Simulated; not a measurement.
**C2H4O2: ladder of methods at one geometry**

How do the methods compare on C2H4O2, in result and in cost? A script is to give a ladder of methods at one geometry; the system is C2H4O2.

Computed with the Python package of the program. The levels of theory stand in the script.

## 1. The system

Bond lengths: C1–O2 1.428 Å, O2–C3 1.356 Å, C3–O4 1.220 Å, C1–H5 1.095 Å, C1–H6 1.093 Å, C1–H7 1.095 Å, C3–H8 1.101 Å. Angles: C1–O2–C3 113.8°, O2–C1–H5 110.5°, O2–C1–H6 108.1°, O2–C1–H7 110.5°, H5–C1–H6 108.4°, H5–C1–H7 110.8°, H6–C1–H7 108.5°, O2–C3–O4 126.7°, O2–C3–H8 109.0°, O4–C3–H8 124.4°.

The script holds or builds the structure itself.

## 2. Script

File methods_c2h4o2.py:

```python
import dft as az


def main() -> None:
    mol = (
        az.Crystal.molecule()
        .atom("C", (-1.0041, -0.1827, 0.0618))
        .atom("O", (0.3044, -0.7292, 0.2304))
        .atom("C", (1.3025, 0.1445, -0.0508))
        .atom("O", (1.1768, 1.3015, -0.4176))
        .atom("H", (-1.1628, 0.1188, -0.9784))
        .atom("H", (-1.7311, -0.9604, 0.3114))
        .atom("H", (-1.1563, 0.6639, 0.7387))
        .atom("H", (2.2706, -0.3564, 0.1046))
    )

    model = mol.calculation().basis(gaussian="def2-SVP")

    methods = ["mp2", "ccsd", "ccsd_t"]
    reports = [model.correlation(m).run(threads=1).report for m in methods]
    print(f"Hartree-Fock reference {reports[0]['reference_energy_ev'] / 27.211386246:.6f} Ha")
    best = reports[-1]["free_energy_ev"] - reports[-1]["reference_energy_ev"]
    for method, each in zip(methods, reports):
        gained = each["free_energy_ev"] - each["reference_energy_ev"]
        print(f"{method:8s} total {each['free_energy_ev'] / 27.211386246:.6f} Ha  correlation {gained:9.4f} eV  ({100 * gained / best:.1f} % of the last)")


if __name__ == "__main__":
    main()
```

## 3. What the engine is handed

The engine receives this input (first run):

```yaml
crystal:
  periodic: [false, false, false]
  atoms:
    - { symbol: C, position_ang: [-1.0041, -0.1827, 0.0618] }
    - { symbol: O, position_ang: [0.3044, -0.7292, 0.2304] }
    - { symbol: C, position_ang: [1.3025, 0.1445, -0.0508] }
    - { symbol: O, position_ang: [1.1768, 1.3015, -0.4176] }
    - { symbol: H, position_ang: [-1.1628, 0.1188, -0.9784] }
    - { symbol: H, position_ang: [-1.7311, -0.9604, 0.3114] }
    - { symbol: H, position_ang: [-1.1563, 0.6639, 0.7387] }
    - { symbol: H, position_ang: [2.2706, -0.3564, 0.1046] }
basis:
  gaussian:
    orbitals: def2-SVP
correlation:
  method: mp2
```

## 4. Launch

The run is started by

```bash
python methods_c2h4o2.py
```

Standard output:

```text
Hartree-Fock reference -227.609401 Ha
mp2      total -228.248579 Ha  correlation  -17.3929 eV  (93.2 % of the last)
ccsd     total -228.275166 Ha  correlation  -18.1164 eV  (97.0 % of the last)
ccsd_t   total -228.295577 Ha  correlation  -18.6718 eV  (100.0 % of the last)
```

Wall time 9.7 s (1 thread of Arm Neoverse V1, shared host); peak memory 0.29 GiB.

## 5. Inputs of later runs

The engine's inputs for the other runs:

Run 2, against run 1:

```diff
@@ -16 +16 @@
-  method: mp2
+  method: ccsd
```

Run 3, against run 1:

```diff
@@ -16 +16 @@
-  method: mp2
+  method: ccsd_t
```

## 6. The engine's runs

The 3 runs, in the order started:

```
run  method  energy (eV)  iterations in all  CPU time (s)
  1     mp2   -6210.9602                 13          0.72
  2    ccsd   -6211.6837                 20           3.3
  3  ccsd_t   -6212.2391                 20           5.1
```

Correlation energies (total less mean field):

```
method  correlation (eV)  share of the last  miss against the last (eV)  CPU time (s)
   mp2           -17.393             93.2 %                      +1.279          0.72
  ccsd           -18.116             97.0 %                      +0.555           3.3
ccsd_t           -18.672            100.0 %                      +0.000           5.1
```

## 7. Outcome

| quantity | value |
| --- | --- |
| runs compared | 3 |
| correlation energy, last run | -18.672 eV |

What this shows: mp2 catches 93 % of the correlation energy of ccsd_t. In CPU time, run 3 (ccsd_t) cost about 7.1 times as much as run 1 (mp2). The geometry is a force-field or estimated start, not a minimum of this method, and the basis set is short of its limit. A lower total doesn't mark the better method: functionals have no common bound, and MP2 and coupled cluster aren't variational. Inner cores stay frozen, so this is valence correlation.
